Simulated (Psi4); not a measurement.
# BH (SMILES [BH]): B3LYP/aug-pcseg-2 (sweep point 3)

What is the vertical singlet–triplet gap of BH at B3LYP/aug-pcseg-2 (sweep point 3)? 

Program for the calculation: Psi4 1.11.

## Step 1: The system as given

The species is BH (2 atoms), meant as a singlet with charge 0. SMILES: `[BH]`. Geometry: the measured bond length.

Bond lengths: B1–H2 1.232 Å.

## Step 2: The energy at B3LYP/aug-pcseg-2 (sweep point 3)

calc.dat

```
memory 1.6 GB

molecule molecule1 {
  0 1
  B      0.00000000     0.00000000     0.00000000
  H      0.00000000     0.00000000     2.32889848
  units bohr
  symmetry c1
}

set {
  basis aug-pcseg-2
  puream true
  scf_type pk
  dft_radial_points 99
  dft_spherical_points 590
}

energy_value, wavefunction = energy("b3lyp", return_wfn=True)
```

Run with:

```bash
$ psi4 calc.dat calc.out -n 1
```

calc.out:

```text
Psi4 1.11 release

   => Loading Basis Set <=

    Name: AUG-PCSEG-2
    Role: ORBITAL
    Keyword: BASIS

         ---------------------------------------------------------
                                   SCF
                              RKS Reference
                        1 Threads,   1525 MiB Core
         ---------------------------------------------------------

  ==> Geometry <==

    Molecular point group: c1
    Full point group: C_inf_v

    Geometry (in Bohr), charge = 0, multiplicity = 1:

       Center              X                  Y                   Z               Mass
    ------------   -----------------  -----------------  -----------------  -----------------
         B            0.000000000000     0.000000000000    -0.195314697358    11.009305360000
         H            0.000000000000     0.000000000000     2.133583782642     1.007825032230

  Running in c1 symmetry.

  Rotational constants: A = ************  B =     12.02123  C =     12.02123 [cm^-1]
  Rotational constants: A = ************  B = 360387.34609  C = 360387.34609 [MHz]
  Nuclear repulsion =    2.146937723107621

  Charge       = 0
  Multiplicity = 1
  Electrons    = 6
  Nalpha       = 3
  Nbeta        = 3

  ==> Algorithm <==

  SCF Algorithm Type is PK.
  DIIS enabled.
  MOM disabled.
  Fractional occupation disabled.
  Guess Type is SAD.
  Energy threshold   = 1.00e-06
  Density threshold  = 1.00e-06
  Integral threshold = 1.00e-12

  ==> Primary Basis <==

  Basis Set: AUG-PCSEG-2
    Blend: AUG-PCSEG-2
    Number of shells: 23
    Number of basis functions: 69
    Number of Cartesian functions: 80
    Spherical Harmonics?: true
    Max angular momentum: 3

  ==> DFT Potential <==

   => LibXC <=

    Version 7.1.2

   => Composite Functional: B3LYP <=

    B3LYP Hyb-GGA Exchange-Correlation Functional

    Deriv               =              1
    GGA                 =           TRUE
    Meta                =          FALSE

    Exchange Hybrid     =           TRUE
    MP2 Hybrid          =          FALSE

   => Exchange Functionals <=

    0.0800   Slater exchange
    0.7200         Becke 88

   => Exact (HF) Exchange <=

    0.2000               HF

   => Correlation Functionals <=

    0.1900   Vosko, Wilk & Nusair (VWN5_RPA)
    0.8100   Lee, Yang & Parr

   => LibXC Density Thresholds  <==

    XC_HYB_GGA_XC_B3LYP:  1.00E-15

   => Molecular Quadrature <=

    Radial Scheme          =       TREUTLER
    Pruning Scheme         =           NONE
    Nuclear Scheme         =       TREUTLER

    Blocking Scheme        =         OCTREE
    BS radius alpha        =              1
    Pruning alpha          =              1
    Radial Points          =             99
    Spherical Points       =            590
    Total Points           =         114740
    Total Blocks           =            923
    Max Points             =            255
    Max Functions          =             69
    Weights Tolerance      =       1.00E-15

  ==> Integral Setup <==

  Using in-core PK algorithm.
   Calculation information:
      Number of atoms:                   2
      Number of AO shells:              23
      Number of primitives:             36
      Number of atomic orbitals:        80
      Number of basis functions:        69

      Integral cutoff                 1.00e-12
      Number of threads:                 1

  Performing in-core PK
  Using 5834640 doubles for integral storage.
  We computed 38226 shell quartets total.
  Whereas there are 38226 unique shell quartets.

  ==> DiskJK: Disk-Based J/K Matrices <==

    J tasked:                  Yes
    K tasked:                  Yes
    wK tasked:                  No
    Memory [MiB]:              915
    Schwarz Cutoff:          1E-12

  Cached 100.0% of DFT collocation blocks in 0.224 [GiB].

  Minimum eigenvalue in the overlap matrix is 3.9663481487E-04.
  Reciprocal condition number of the overlap matrix is 7.2730933337E-05.
    Using symmetric orthogonalization.

  ==> Pre-Iterations <==

  SCF Guess: Superposition of Atomic Densities via on-the-fly atomic UHF (no occupation information).

   -------------------------
    Irrep   Nso     Nmo
   -------------------------
     A         69      69
   -------------------------
    Total      69      69
   -------------------------

  ==> Iterations <==

                        Total Energy        Delta E     RMS |[F,P]|

   @RKS iter SAD:   -24.86690963788061   -2.48669e+01   0.00000e+00
   @RKS iter   1:   -25.28280688620674   -4.15897e-01   1.99977e-03 ADIIS/DIIS
   @RKS iter   2:   -25.29661340630710   -1.38065e-02   8.59896e-04 ADIIS/DIIS
   @RKS iter   3:   -25.29986819826441   -3.25479e-03   1.21150e-04 ADIIS/DIIS
   @RKS iter   4:   -25.29993024393662   -6.20457e-05   9.76636e-06 DIIS
   @RKS iter   5:   -25.29993059322629   -3.49290e-07   8.07033e-07 DIIS
  Energy and wave function converged.

  ==> Post-Iterations <==

   Electrons on quadrature grid:
      Ntotal   =    6.0000002461 ; deviation = 2.461e-07

    Orbital Energies [Eh]
    ---------------------

    Doubly Occupied:

       1A     -6.841889     2A     -0.487620     3A     -0.239920

    Virtual:

       4A     -0.096699     5A     -0.096699     6A     -0.001191
       7A      0.020303     8A      0.025990     9A      0.025990
      10A      0.063913    11A      0.089453    12A      0.093034
      13A      0.093034    14A      0.104179    15A      0.104179
      16A      0.113360    17A      0.157795    18A      0.157795
      19A      0.193664    20A      0.211133    21A      0.211133
      22A      0.234623    23A      0.234623    24A      0.238238
      25A      0.238238    26A      0.238449    27A      0.261718
      28A      0.281727    29A      0.281727    30A      0.329490
      31A      0.329490    32A      0.336113    33A      0.399476
      34A      0.399476    35A      0.404203    36A      0.479265
      37A      0.762467    38A      0.762467    39A      0.815309
      40A      0.851845    41A      0.851845    42A      0.915427
      43A      0.915427    44A      1.078812    45A      1.213534
      46A      1.213534    47A      1.464407    48A      1.781440
      49A      1.828116    50A      2.945760    51A      2.945760
      52A      2.954374    53A      2.954374    54A      3.047652
      55A      3.047652    56A      3.072574    57A      3.131983
      58A      3.131983    59A      3.329852    60A      3.329852
      61A      3.579835    62A      4.008252    63A      4.008252
      64A      4.378568    65A      4.378568    66A      4.929571
      67A      4.929571    68A      5.100668    69A      5.170993

    Final Occupation by Irrep:
              A
    DOCC [     3 ]
    NA   [     3 ]
    NB   [     3 ]

  @RKS Final Energy:   -25.29993059322629

   => Energetics <=

    Nuclear Repulsion Energy =              2.1469377231076212
    One-Electron Energy =                 -37.2419760728616822
    Two-Electron Energy =                  13.2671706192867411
    DFT Exchange-Correlation Energy =      -3.4720628627589605
    Empirical Dispersion Energy =           0.0000000000000000
    VV10 Nonlocal Energy =                  0.0000000000000000
    Total Energy =                        -25.2999305932262821

Computation Completed

Properties will be evaluated at   0.000000,   0.000000,   0.000000 [a0]

Properties computed using the SCF density matrix

 Multipole Moments:

 ------------------------------------------------------------------------------------
     Multipole            Electronic (a.u.)      Nuclear  (a.u.)        Total (a.u.)
 ------------------------------------------------------------------------------------

 L = 1.  Multiply by 2.5417464519 to convert [e a0] to [Debye]
 Dipole X            :         -0.0000000            0.0000000           -0.0000000
 Dipole Y            :          0.0000000            0.0000000            0.0000000
 Dipole Z            :         -0.5366420            1.1570103            0.6203683
 Magnitude           :                                                    0.6203683

 ------------------------------------------------------------------------------------

	total time  =          2 seconds =       0.03 minutes

    Psi4 run time: 0:00:02.10
```

It took 3 s on 1 thread of Intel Xeon Platinum 8488C (Sapphire Rapids), shared host; peak memory 0.49 GiB.

## Step 3: The triplet

calc.dat

```
memory 1600 mb

molecule {
  0 3
  B      0.00000000     0.00000000     0.00000000
  H      0.00000000     0.00000000     2.32889848
  units bohr
  symmetry c1
}

set reference uks
set puream true
set scf_type pk
set dft_radial_points 99
set dft_spherical_points 590
set maxiter 150

energy("b3lyp/aug-pcseg-2")
print_variables()
```

Run with:

```bash
$ psi4 -i calc.dat -o calc.out -n 1
```

calc.out:

```text
Psi4 1.11 release

   => Loading Basis Set <=

    Name: AUG-PCSEG-2
    Role: ORBITAL
    Keyword: BASIS

         ---------------------------------------------------------
                                   SCF
                              UKS Reference
                        1 Threads,   1525 MiB Core
         ---------------------------------------------------------

  ==> Geometry <==

    Molecular point group: c1
    Full point group: C_inf_v

    Geometry (in Bohr), charge = 0, multiplicity = 3:

       Center              X                  Y                   Z               Mass
    ------------   -----------------  -----------------  -----------------  -----------------
         B            0.000000000000     0.000000000000    -0.195314697358    11.009305360000
         H            0.000000000000     0.000000000000     2.133583782642     1.007825032230

  Running in c1 symmetry.

  Rotational constants: A = ************  B =     12.02123  C =     12.02123 [cm^-1]
  Rotational constants: A = ************  B = 360387.34609  C = 360387.34609 [MHz]
  Nuclear repulsion =    2.146937723107621

  Charge       = 0
  Multiplicity = 3
  Electrons    = 6
  Nalpha       = 4
  Nbeta        = 2

  ==> Algorithm <==

  SCF Algorithm Type is PK.
  DIIS enabled.
  MOM disabled.
  Fractional occupation disabled.
  Guess Type is SAD.
  Energy threshold   = 1.00e-06
  Density threshold  = 1.00e-06
  Integral threshold = 1.00e-12

  ==> Primary Basis <==

  Basis Set: AUG-PCSEG-2
    Blend: AUG-PCSEG-2
    Number of shells: 23
    Number of basis functions: 69
    Number of Cartesian functions: 80
    Spherical Harmonics?: true
    Max angular momentum: 3

  ==> DFT Potential <==

   => LibXC <=

    Version 7.1.2

   => Composite Functional: B3LYP <=

    B3LYP Hyb-GGA Exchange-Correlation Functional

    Deriv               =              1
    GGA                 =           TRUE
    Meta                =          FALSE

    Exchange Hybrid     =           TRUE
    MP2 Hybrid          =          FALSE

   => Exchange Functionals <=

    0.0800   Slater exchange
    0.7200         Becke 88

   => Exact (HF) Exchange <=

    0.2000               HF

   => Correlation Functionals <=

    0.1900   Vosko, Wilk & Nusair (VWN5_RPA)
    0.8100   Lee, Yang & Parr

   => LibXC Density Thresholds  <==

    XC_HYB_GGA_XC_B3LYP:  1.00E-15

   => Molecular Quadrature <=

    Radial Scheme          =       TREUTLER
    Pruning Scheme         =           NONE
    Nuclear Scheme         =       TREUTLER

    Blocking Scheme        =         OCTREE
    BS radius alpha        =              1
    Pruning alpha          =              1
    Radial Points          =             99
    Spherical Points       =            590
    Total Points           =         114740
    Total Blocks           =            923
    Max Points             =            255
    Max Functions          =             69
    Weights Tolerance      =       1.00E-15

  ==> Integral Setup <==

  Using in-core PK algorithm.
   Calculation information:
      Number of atoms:                   2
      Number of AO shells:              23
      Number of primitives:             36
      Number of atomic orbitals:        80
      Number of basis functions:        69

      Integral cutoff                 1.00e-12
      Number of threads:                 1

  Performing in-core PK
  Using 5834640 doubles for integral storage.
  We computed 38226 shell quartets total.
  Whereas there are 38226 unique shell quartets.

  ==> DiskJK: Disk-Based J/K Matrices <==

    J tasked:                  Yes
    K tasked:                  Yes
    wK tasked:                  No
    Memory [MiB]:              915
    Schwarz Cutoff:          1E-12

  Cached 100.0% of DFT collocation blocks in 0.224 [GiB].

  Minimum eigenvalue in the overlap matrix is 3.9663481487E-04.
  Reciprocal condition number of the overlap matrix is 7.2730933337E-05.
    Using symmetric orthogonalization.

  ==> Pre-Iterations <==

  SCF Guess: Superposition of Atomic Densities via on-the-fly atomic UHF (no occupation information).

   -------------------------
    Irrep   Nso     Nmo
   -------------------------
     A         69      69
   -------------------------
    Total      69      69
   -------------------------

  ==> Iterations <==

                        Total Energy        Delta E     RMS |[F,P]|

   @UKS iter SAD:   -24.86690963788061   -2.48669e+01   0.00000e+00
   @UKS iter   1:   -25.23931404820956   -3.72404e-01   2.22071e-03 DIIS/ADIIS
   @UKS iter   2:   -25.25484935790225   -1.55353e-02   8.59542e-04 DIIS/ADIIS
   @UKS iter   3:   -25.25789000284122   -3.04064e-03   7.91662e-05 DIIS
   @UKS iter   4:   -25.25791959217902   -2.95893e-05   3.32364e-05 DIIS
   @UKS iter   5:   -25.25792423173765   -4.63956e-06   3.18033e-06 DIIS
   @UKS iter   6:   -25.25792433182031   -1.00083e-07   6.60717e-07 DIIS
  Energy and wave function converged.

  ==> Post-Iterations <==

   Electrons on quadrature grid:
      Nalpha   =    3.9999999772 ; deviation = -2.276e-08
      Nbeta    =    2.0000000101 ; deviation = 1.012e-08
      Ntotal   =    5.9999999874 ; deviation = -1.264e-08

   @Spin Contamination Metric:   1.460931156E-03
   @S^2 Expected:                2.000000000E+00
   @S^2 Observed:                2.001460931E+00
   @S   Expected:                1.000000000E+00
   @S   Observed:                1.000000000E+00

    Orbital Energies [Eh]
    ---------------------

    Alpha Occupied:

       1A     -6.833647     2A     -0.493617     3A     -0.301553
       4A     -0.192046

    Alpha Virtual:

       5A     -0.103296     6A      0.000110     7A      0.016716
       8A      0.020380     9A      0.024841    10A      0.060084
      11A      0.086615    12A      0.089892    13A      0.092781
      14A      0.100734    15A      0.104291    16A      0.110060
      17A      0.146591    18A      0.157298    19A      0.189610
      20A      0.212172    21A      0.213666    22A      0.219686
      23A      0.229882    24A      0.232031    25A      0.237015
      26A      0.238954    27A      0.255347    28A      0.268257
      29A      0.271574    30A      0.330620    31A      0.333128
      32A      0.336398    33A      0.397589    34A      0.401830
      35A      0.402502    36A      0.474564    37A      0.746679
      38A      0.755050    39A      0.792757    40A      0.831864
      41A      0.839226    42A      0.897379    43A      0.913292
      44A      1.046311    45A      1.195640    46A      1.198570
      47A      1.453132    48A      1.759307    49A      1.821676
      50A      2.935018    51A      2.939859    52A      2.943293
      53A      2.952544    54A      3.028183    55A      3.032003
      56A      3.052924    57A      3.105224    58A      3.119408
      59A      3.272966    60A      3.285891    61A      3.532982
      62A      3.999441    63A      4.000590    64A      4.361377
      65A      4.363377    66A      4.916168    67A      4.917594
      68A      5.096449    69A      5.151445

    Beta Occupied:

       1A     -6.810461     2A     -0.442430

    Beta Virtual:

       3A     -0.127542     4A     -0.072252     5A     -0.043178
       6A      0.004210     7A      0.021521     8A      0.029701
       9A      0.033679    10A      0.070079    11A      0.095053
      12A      0.097371    13A      0.099027    14A      0.107138
      15A      0.108331    16A      0.115620    17A      0.165248
      18A      0.177165    19A      0.197202    20A      0.217006
      21A      0.220906    22A      0.235905    23A      0.236840
      24A      0.241911    25A      0.242339    26A      0.255444
      27A      0.274652    28A      0.282314    29A      0.288129
      30A      0.339642    31A      0.340067    32A      0.345173
      33A      0.407474    34A      0.415949    35A      0.416501
      36A      0.493692    37A      0.782784    38A      0.805876
      39A      0.838683    40A      0.893645    41A      0.893755
      42A      0.931248    43A      0.956211    44A      1.109766
      45A      1.232065    46A      1.253563    47A      1.492504
      48A      1.801778    49A      1.849714    50A      2.977201
      51A      3.005019    52A      3.006944    53A      3.008048
      54A      3.108168    55A      3.108728    56A      3.109280
      57A      3.185546    58A      3.188610    59A      3.364056
      60A      3.396538    61A      3.624224    62A      4.033217
      63A      4.033371    64A      4.390243    65A      4.398460
      66A      4.949546    67A      4.966248    68A      5.128647
      69A      5.188569

    Final Occupation by Irrep:
              A
    DOCC [     2 ]
    SOCC [     2 ]
    NA   [     4 ]
    NB   [     2 ]

  @UKS Final Energy:   -25.25792433182031

   => Energetics <=

    Nuclear Repulsion Energy =              2.1469377231076212
    One-Electron Energy =                 -37.2194243469369894
    Two-Electron Energy =                  13.2973922270957594
    DFT Exchange-Correlation Energy =      -3.4828299350866989
    Empirical Dispersion Energy =           0.0000000000000000
    VV10 Nonlocal Energy =                  0.0000000000000000
    Total Energy =                        -25.2579243318203090

  UHF NO Occupations:
  HONO-2 :    2  A 1.9992702
  HONO-1 :    3  A 1.0000000
  HONO-0 :    4  A 1.0000000
  LUNO+0 :    5  A 0.0007298
  LUNO+1 :    6  A 0.0000010
  LUNO+2 :    7  A 0.0000000
  LUNO+3 :    8  A 0.0000000

Computation Completed

Properties will be evaluated at   0.000000,   0.000000,   0.000000 [a0]

Properties computed using the SCF density matrix

 Multipole Moments:

 ------------------------------------------------------------------------------------
     Multipole            Electronic (a.u.)      Nuclear  (a.u.)        Total (a.u.)
 ------------------------------------------------------------------------------------

 L = 1.  Multiply by 2.5417464519 to convert [e a0] to [Debye]
 Dipole X            :         -0.0000000            0.0000000           -0.0000000
 Dipole Y            :          0.0000000            0.0000000            0.0000000
 Dipole Z            :         -1.0828634            1.1570103            0.0741469
 Magnitude           :                                                    0.0741469

 ------------------------------------------------------------------------------------

	total time  =          3 seconds =       0.05 minutes

  Variable Map:
  ----------------------------------------------------------------------------
  "CURRENT ENERGY"              =>     -25.257924331820
  "CURRENT REFERENCE ENERGY"    =>     -25.257924331820
  "DD SOLVATION ENERGY"         =>       0.000000000000
  "DFT FUNCTIONAL TOTAL ENERGY" =>     -25.257924331820
  "DFT TOTAL ENERGY"            =>     -25.257924331820
  "DFT VV10 ENERGY"             =>       0.000000000000
  "DFT XC ENERGY"               =>      -3.482829935087
  "GRID ELECTRONS ALPHA"        =>       3.999999977240
  "GRID ELECTRONS BETA"         =>       2.000000010125
  "GRID ELECTRONS TOTAL"        =>       5.999999987365
  "NUCLEAR REPULSION ENERGY"    =>       2.146937723108
  "ONE-ELECTRON ENERGY"         =>     -37.219424346937
  "PCM POLARIZATION ENERGY"     =>       0.000000000000
  "PE ENERGY"                   =>       0.000000000000
  "SCF ITERATION ENERGY"        =>     -25.257924331820
  "SCF ITERATIONS"              =>       6.000000000000
  "SCF TOTAL ENERGY"            =>     -25.257924331820
  "TWO-ELECTRON ENERGY"         =>      13.297392227096
  "XC GRID RADIAL POINTS"       =>      99.000000000000
  "XC GRID SPHERICAL POINTS"    =>     590.000000000000
  "XC GRID TOTAL POINTS"        =>  114740.000000000000

  Array Variable Map:
  ----------------------------------------------------------------------------
  "CURRENT DIPOLE"              =>      -0.000000000000 ... 0.074146913573 1 by 3
  "SCF DIPOLE"                  =>      -0.000000000000 ... 0.074146913573 1 by 3
  "SCF TOTAL ENERGIES"          =>     -24.866909637881 ... -25.257924331820 1 by 7

    Psi4 run time: 0:00:03.17
```

Run time: 4.2 s. Hardware: 1 thread of Intel Xeon Platinum 8488C (Sapphire Rapids), shared host; peak memory 0.49 GiB.

## Step 4: What came out

At B3LYP/aug-pcseg-2 (sweep point 3):

```
                                        quantity         value
                           singlet: total energy  -25.29993 Eh
                          singlet: dipole moment        1.58 D
                            singlet: HOMO energy      -6.53 eV
                            singlet: LUMO energy      -2.63 eV
                          singlet: HOMO–LUMO gap       3.90 eV
                           triplet: total energy  -25.25792 Eh
                          triplet: dipole moment        0.19 D
     triplet: HOMO energy (highest over α and β)      -5.23 eV
      triplet: LUMO energy (lowest over α and β)      -3.47 eV
                                   triplet: ⟨S²⟩         2.001
vertical energy of the triplet above the singlet      1.143 eV
```

At this shape the triplet lies 1.14 eV (26 kcal/mol) above the singlet.
